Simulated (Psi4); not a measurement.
# C4H10S (SMILES CC(C)CS): MP3/6-31G(d) (spherical functions)

Aim: the vertical ionisation energy of C4H10S at MP3/6-31G* (spherical functions), from 2 runs. 

The calculation is run with Psi4 1.11.

3 further runs of the same task are left out: 3 set aside as unsound or not needed.

**1. The structure to begin with**

The species is C4H10S (15 atoms), meant as a singlet with charge 0. SMILES: `CC(C)CS`. The shape is that of a PBE0-D4/def2-TZVP optimisation. This is one conformer, not always the lowest.

Bond lengths: C1–C2 1.522 Å, C2–C3 1.522 Å, C2–C4 1.524 Å, C4–S5 1.818 Å, C1–H6 1.092 Å, C1–H7 1.095 Å, C1–H8 1.092 Å, C2–H9 1.097 Å, C3–H10 1.093 Å, C3–H11 1.095 Å, C3–H12 1.092 Å, C4–H13 1.091 Å, C4–H14 1.094 Å, S5–H15 1.341 Å. Some angles: C1–C2–C3 110.9°, C1–C2–C4 112.1°, C3–C2–C4 109.4°, C2–C4–S5 110.7°, C1–C2–H9 108.5°, C3–C2–H9 108.3°, C4–C2–H9 107.6°, C2–C1–H6 112.0°, C2–C1–H7 110.5°, C2–C1–H8 110.7°.

**2. A single-point energy at MP3/6-31G(d) (spherical functions)**

calc.py

```python
import psi4

psi4.set_memory('1600 MB')
psi4.set_num_threads(1)
psi4.core.set_output_file('c4h10s.out', False)

m = psi4.geometry("""
C     -1.99555079    -1.27462027     1.65917954
C      0.43898338    -0.04289678     0.75154408
C      2.38842485    -2.03202250     0.03004665
C     -0.00415740     1.71681618    -1.48381295
S     -2.03788065     4.33635454    -0.58373640
H     -3.39961730     0.12207631     2.23724676
H     -2.83326638    -2.42092814     0.15457960
H     -1.63045570    -2.51446958     3.26903722
H      1.21509390     1.09660807     2.29998567
H      4.17157042    -1.17106328    -0.55671332
H      1.70169838    -3.20006222    -1.53275686
H      2.78167686    -3.28661168     1.62176296
H      1.79731852     2.47780889    -2.13935895
H     -0.87928957     0.66990791    -3.03584502
H     -1.85382133     5.61739988    -2.76353548
units bohr
symmetry c1
no_reorient
no_com
""")

options = {'reference': 'rhf', 'puream': True, 'e_convergence': 1e-09, 'd_convergence': 1e-08, 'scf_type': 'pk', 'num_frozen_docc': 9, 'mp_type': 'conv'}
psi4.set_options(options)

energy_value = psi4.energy('mp3/6-31G*')
print(f'mp3/6-31G* energy: {energy_value:.10f} Eh')
```

The run is started by

```sh
$ python calc.py
```

c4h10s.out, shortened:

```text
[...]
  Running in c1 symmetry.
[...]
  Nuclear repulsion =  235.629546130053114
[...]
  Multiplicity = 1
[...]
  Nalpha       = 25
  Nbeta        = 25
[...]
    Number of basis functions: 94
[...]
   @RHF iter   1:  -554.67933917326286   -5.49413e-01   4.32387e-03 DIIS/ADIIS
[...]
   @RHF iter  11:  -554.80096132064546   -1.27329e-11   8.95634e-09 DIIS
[...]
    Orbital Energies [Eh]
    ---------------------
    Doubly Occupied:
       1A    -91.926636     2A    -11.254324     3A    -11.234377
       4A    -11.215935     5A    -11.210461     6A     -8.944316
       7A     -6.626594     8A     -6.624968     9A     -6.622685
      10A     -1.109692    11A     -1.005476    12A     -0.935788
      13A     -0.871968    14A     -0.771975    15A     -0.645478
      16A     -0.617752    17A     -0.594761    18A     -0.562561
      19A     -0.540869    20A     -0.526829    21A     -0.490620
      22A     -0.473469    23A     -0.470073    24A     -0.441332
      25A     -0.350727
[...]
  @RHF Final Energy:  -554.80096132064546
   => Energetics <=
    Nuclear Repulsion Energy =            235.6295461300531144
    One-Electron Energy =               -1228.7216809402352737
    Two-Electron Energy =                 438.2911734895366749
    Total Energy =                       -554.8009613206454560
[...]
 Multipole Moments:
 ------------------------------------------------------------------------------------
     Multipole            Electronic (a.u.)      Nuclear  (a.u.)        Total (a.u.)
 ------------------------------------------------------------------------------------
 L = 1.  Multiply by 2.5417464519 to convert [e a0] to [Debye]
 Dipole X            :         26.9946789          -26.5689824            0.4256965
 Dipole Y            :        -57.3482891           56.9759986           -0.3722905
 Dipole Z            :          3.6573673           -4.0436359           -0.3862686
 Magnitude           :                                                    0.6848512
[...]
	SCS-MP2 Total Energy (a.u.)        :  -555.44262107457905
	SOS-MP2 Total Energy (a.u.)        :  -555.44121873913411
[...]
	SOS-PI-MP2 Total Energy (a.u.)     :  -555.49046930978716
[...]
	MP2 Total Energy (a.u.)            :  -555.44542574546881
[...]
	SCS-MP3 Total Energy (a.u.)        :  -555.45653734933933
[...]
	MP3 Total Energy (a.u.)            :  -555.50109084450992
[...]
```

The script printed:

```text
mp3/6-31G* energy: -555.5010908445 Eh
```

It took 6.6 s on 1 thread of AMD EPYC 9R45 (Zen 5), shared host; peak memory 0.65 GiB.

**3. The doublet cation**

c4h10s.in

```
memory 1.6 GB

molecule {
  1 2
  C     -1.056000    -0.674500     0.878000
  C      0.232300    -0.022700     0.397700
  C      1.263900    -1.075300     0.015900
  C     -0.002200     0.908500    -0.785200
  S     -1.078400     2.294700    -0.308900
  H     -1.799000     0.064600     1.183900
  H     -1.499300    -1.281100     0.081800
  H     -0.862800    -1.330600     1.729900
  H      0.643000     0.580300     1.217100
  H      2.207500    -0.619700    -0.294600
  H      0.900500    -1.693400    -0.811100
  H      1.472000    -1.739200     0.858200
  H      0.951100     1.311200    -1.132100
  H     -0.465300     0.354500    -1.606500
  H     -0.981000     2.972600    -1.462400
  symmetry c1
}

set globals {
  reference uhf
  puream true
  e_convergence 1e-09
  d_convergence 1e-08
  scf_type pk
  num_frozen_docc 9
  maxiter 200
  mp_type conv
}

energy('mp3/6-31G*')
```

The run is started by

```sh
$ psi4 -n 1 c4h10s.in c4h10s.out
```

c4h10s.out, shortened:

```text
[...]
  Running in c1 symmetry.
[...]
  Nuclear repulsion =  235.629546044364105
[...]
  Multiplicity = 2
[...]
  Nalpha       = 25
  Nbeta        = 24
[...]
    Number of basis functions: 94
[...]
   @UHF iter   1:  -554.35938149486560   -2.29456e-01   4.56298e-03 ADIIS/DIIS
[...]
   @UHF iter  17:  -554.50431100985088   -1.10276e-11   6.92963e-09 DIIS
[...]
   @S^2 Observed:                7.625361746E-01
[...]
  @UHF Final Energy:  -554.50431100985088
   => Energetics <=
    Nuclear Repulsion Energy =            235.6295460443641048
    One-Electron Energy =               -1217.4182822389268495
    Two-Electron Energy =                 427.2844251847118358
    Total Energy =                       -554.5043110098508805
  UHF NO Occupations:
  HONO-2 :   23  A 1.9990188
  HONO-1 :   24  A 1.9953622
[...]
 Multipole Moments:
 ------------------------------------------------------------------------------------
     Multipole            Electronic (a.u.)      Nuclear  (a.u.)        Total (a.u.)
 ------------------------------------------------------------------------------------
 L = 1.  Multiply by 2.5417464519 to convert [e a0] to [Debye]
 Dipole X            :         -3.8679727            3.4939736           -0.3739990
 Dipole Y            :          9.3022606           -7.6655272            1.6367334
 Dipole Z            :         -1.2027923            0.1922502           -1.0105421
 Magnitude           :                                                    1.9595833
[...]
	SCS-MP2 Total Energy (a.u.)        :  -555.12235252424853
	SOS-MP2 Total Energy (a.u.)        :  -555.12136589366298
[...]
	SOS-PI-MP2 Total Energy (a.u.)     :  -555.16883165395620
[...]
	MP2 Total Energy (a.u.)            :  -555.12432578541961
[...]
	SCS-MP3 Total Energy (a.u.)        :  -555.13664742857929
[...]
	MP3 Total Energy (a.u.)            :  -555.18150540274280
[...]
```

Run time: 12 s. Hardware: 1 thread of AMD EPYC 9R45 (Zen 5), shared host; peak memory 0.66 GiB.

**4. Summary of results**

Level: MP3/6-31G* (spherical functions), 9 core orbitals frozen.

```
                                                                  quantity          value
                                              singlet C4H10S: total energy  -555.50109 Eh
                       singlet C4H10S: HOMO energy (Hartree–Fock orbitals)       -9.54 eV
                       singlet C4H10S: LUMO energy (Hartree–Fock orbitals)        4.83 eV
                     singlet C4H10S: HOMO–LUMO gap (Hartree–Fock orbitals)       14.37 eV
               singlet C4H10S: correlation energy (9 core orbitals frozen)     -700.1 mEh
                                              doublet cation: total energy  -555.18151 Eh
doublet cation: HOMO energy (Hartree–Fock orbitals) (highest over α and β)      -17.25 eV
 doublet cation: LUMO energy (Hartree–Fock orbitals) (lowest over α and β)       -6.71 eV
               doublet cation: correlation energy (9 core orbitals frozen)     -677.2 mEh
                         doublet cation: ⟨S²⟩ of the reference determinant          0.763
                        vertical ionisation energy (to the doublet cation)       8.696 eV
```

**Reading.** The vertical ionisation energy comes to 8.70 eV (201 kcal/mol).
